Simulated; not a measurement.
in.yaml

```yaml
crystal:
  periodic: [false, false, false]
  atoms:
    - {symbol: N, position_ang: [0.000000, 0.000000, 0.000000]}
    - {symbol: N, position_ang: [0.000000, 0.000000, 1.120000]}
basis:
  gaussian: {orbitals: cc-pVDZ}
magnetization: {spin_polarized: true, initial_magnetization: 2}
correlation: {method: ccsdt_q, electrons: outside_noble_gas}
```

```sh
$ dft run in.yaml --threads 1 --pin off --events-out ev --progress --plain --max-ram 2393MiB
```

(1) Roughly how long does this take on 1 thread of Arm Neoverse V1, shared host, and how much host memory?

```
488 factors; integrals over basis functions are off by at most 5.8e-8 eV
mean field evaluation 1: about -2956.7865 eV, gradient 8.9e0 eV
mean field evaluation 2: about -2956.7907 eV, gradient 8.8e0 eV
mean field evaluation 4: about -2957.2471 eV, gradient 5.9e-1 eV
mean field evaluation 8: about -2957.2495 eV, gradient 6.6e-6 eV
mean field evaluation 16: about -2957.3058 eV, gradient 9.9e-1 eV
mean field evaluation 32: about -2958.6047 eV, gradient 5.7e-1 eV
mean field evaluation 64: about -2957.8560 eV, gradient 6.0e0 eV
mean field evaluation 96: about -2958.6150 eV, gradient 3.7e-4 eV
mean field evaluation 128: about -2957.2496 eV, gradient 4.0e-2 eV
mean field evaluation 160: about -2957.4557 eV, gradient 1.3e-1 eV
...
cycle  11  -7.56862221 eV  change   -2.0e-2 eV  update   1.0e-3
cycle  12  -7.56328196 eV  change    5.3e-3 eV  update   2.8e-4
cycle  13  -7.56494518 eV  change   -1.7e-3 eV  update   9.3e-5
cycle  14  -7.56450785 eV  change    4.4e-4 eV  update   3.7e-5
cycle  15  -7.56447352 eV  change    3.4e-5 eV  update   8.3e-6
cycle  16  -7.56449081 eV  change   -1.7e-5 eV  update   3.0e-6
cycle  17  -7.56448899 eV  change    1.8e-6 eV  update   1.2e-6
cycle  18  -7.56449185 eV  change   -2.9e-6 eV  update   5.9e-7
cycle  19  -7.56449137 eV  change    4.9e-7 eV  update   2.5e-7
cycle  20  -7.56449243 eV  change   -1.1e-6 eV  update   1.3e-7
perturbative correction -0.10130534 eV, -0.0037229024 hartree
WARN: these amplitudes may be one of several solutions (largest doubles amplitude 0.90, level shift 0.00 eV)
Total energy: -2966.28076273 eV, -109.0088074129 hartree
```

Answers

(1) 7 s wall and 0.15 GiB.
